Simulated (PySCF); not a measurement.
**Structure elucidation problem**

The spectra below were simulated for a compound C5H5N.

1H NMR (400 MHz, computed): δ 10.18 (d, 1H), 2.04 (m, 1H), 1.96 (s, 3H).

13C{1H} NMR (computed): δ 173.8 (CH), 88.7 (C), 79.2 (C), 15.1 (CH), 4.6 (CH3).

In vacuum, non-relativistic Hamiltonian, averaged over atoms made equivalent by symmetry, fast rotation or ring inversion, one computed conformer. PBE0/pcSseg-1 with gauge-including orbitals; coordinates at the GFN2-xTB level; PySCF.

Scale: 1H and 13C against TMS (reference shieldings calculated alike).

Q: Choose the structure that fits.
A. CC#CCC#N
B. C=C/C=C\C#N
C. N#C[C@]12C[C@H]1C2
D. CC=C=CC#N
E. CC#CC1=NC1
F. CC#C[C@@H]1C=N1

A: F. 

1. Rings plus π bonds: 4 (1 ring in the answer).
2. 5 carbon signals for 5 carbons: no two carbons are equivalent.
3. Carbon types of the structure: 2 × C, 2 × CH, 1 × CH3, which accounts for all hydrogens.
4. δC 173.8: C=N carbon.
5. δC 88.7, 79.2: alkyne carbon; the triple bond shields along its axis, which puts it between sp3 and sp2 carbons.
6. δC 4.6: propargylic methyl carbon; aliphatic region, no heteroatom directly attached.
7. δH 10.18: hydrogen on a C=N carbon.
8. δH 1.96: hydrogen on a propargylic methyl carbon.

The others: C=C/C=C\C#N would give 5 signals for carbon-bound and other non-exchanging H, not 3; CC=C=CC#N has carbons computed at 230.7, 117.4, 98.1, 71.3, 16.8; CC#CC1=NC1 would give 2 signals for carbon-bound and other non-exchanging H, not 3; N#C[C@]12C[C@H]1C2 would give 4 carbon signals, not 5; CC#CCC#N would give 2 signals for carbon-bound and other non-exchanging H, not 3.

Shifts are as computed. Against solution values, carbons near 30 ppm lie about +3 ppm off and those near 130 ppm about +5 ppm (rms about the fit 2.1 ppm; single classes can miss by 10 ppm). Of 1328 compounds with measured shifts, 309 miss one by over three times the rms of a fit or turn the order of signals round; such compounds aren't used in these exercises. Signals without a measured value on file couldn't be tested in this way; 1H shifts scatter by 0.2 ppm about their fit, and single ones miss by 0.5 ppm. No couplings were computed; multiplicities are counted from neighbouring protons, with m where these are inequivalent, close in shift, in a saturated or five-membered ring or joined by F or P, and br s for small geminal =CH2 splittings.

Timing: 6 timed runs behind this (PBE0/pcSseg-1 NMR shielding; inputs of 11 atoms) took 7 to 30 s of wall time each (median 12 s), on one thread of various Arm Neoverse and Intel Xeon processors (where recorded). Some hosts were shared with other jobs.
